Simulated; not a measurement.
# BH₃Cl (doublet): inputs that go wrong at distance B1–H4 along a hydrogen transfer = 1.194 Å

1 input is run for BH₃Cl (doublet) as typed; the log has to tell whether the result can be used and what must change.

The runs use an electronic-structure code, Gaussian basis; the settings change from run to run.

## 1. The geometry

The geometry derives from fragments relaxed apart (PBE0/def2-TZVP) and kept rigid, so it is no stationary point. A hydrogen atom is moved between rigid fragments.

5 atoms, charge 0, spin multiplicity 2.

Atoms are counted from 1 here; the program's logs count them from 0.

Bond lengths: B1–H2 1.193 Å, B1–H3 1.193 Å, B1–H4 1.193 Å. Angles: H2–B1–H3 120.0°, H2–B1–H4 120.0°, H3–B1–H4 120.0°.

## 2. Input 1

in.yaml reads:

```yaml
crystal:
  periodic: [false, false, false]
  atoms:
    - {symbol: B, position_ang: [-2.360761, 0.000000, 0.000000]}
    - {symbol: H, position_ang: [-2.957494, 1.033571, 0.000000]}
    - {symbol: H, position_ang: [-2.957494, -1.033571, 0.000000]}
    - {symbol: H, position_ang: [-1.167295, 0.000000, 0.000000]}
    - {symbol: Cl, position_ang: [0.921239, 0.000000, 0.000000]}
basis:
  gaussian: {orbitals: cc-pVDZ, fitting: {mean_field: def2-universal-jkfit}}
magnetization: {spin_polarized: false, initial_magnetization: 1}
correlation: {method: mrci, electrons: valence}
```

Started as:

```bash
> dft run in.yaml --threads 1 --pin off --events-out ev --progress --plain --max-ram 2393MiB
```

Standard output:

```text
Error: YAML parse error: error: line 12 column 23: unknown variant `mrci`, expected one of mp2, rpa, ccsd, ccsd_t, bccd, bccd_t, ccsdt, ccsdt_q, ccsdt_q_b, ccsdtq, fci, sc_nevpt2, fic_nevpt4_sd, fic_mrcisd_q, fic_mrcisd_q_relaxed
  --> <input>:12:23
   |
10 |   gaussian: {orbitals: cc-pVDZ, fitting: {mean_field: def2-universal-jkfit}}
11 | magnetization: {spin_polarized: false, initial_magnetization: 1}
12 | correlation: {method: mrci, electrons: valence}
   |                       ^ unknown variant `mrci`, expected one of mp2, rpa, ccsd, ccsd_t, bccd, bccd_t, ccsdt, ccsdt_q, ccsdt_q_b, ccsdtq, fci, sc_nevpt2, fic_nevpt4_sd, fic_mrcisd_q, fic_mrcisd_q_relaxed
```

It took 0.03 s on 1 thread of Arm Neoverse V2, shared host.

What is wrong: The run was refused. The method's name isn't one that the program knows. To mend it, name one from the list in the message.

## 3. Summary

```
input           level    ended                                               cause    time
    1  'mrci'/cc-pVDZ  refused  the method's name isn't one that the program knows  0.03 s
```

1 refused.
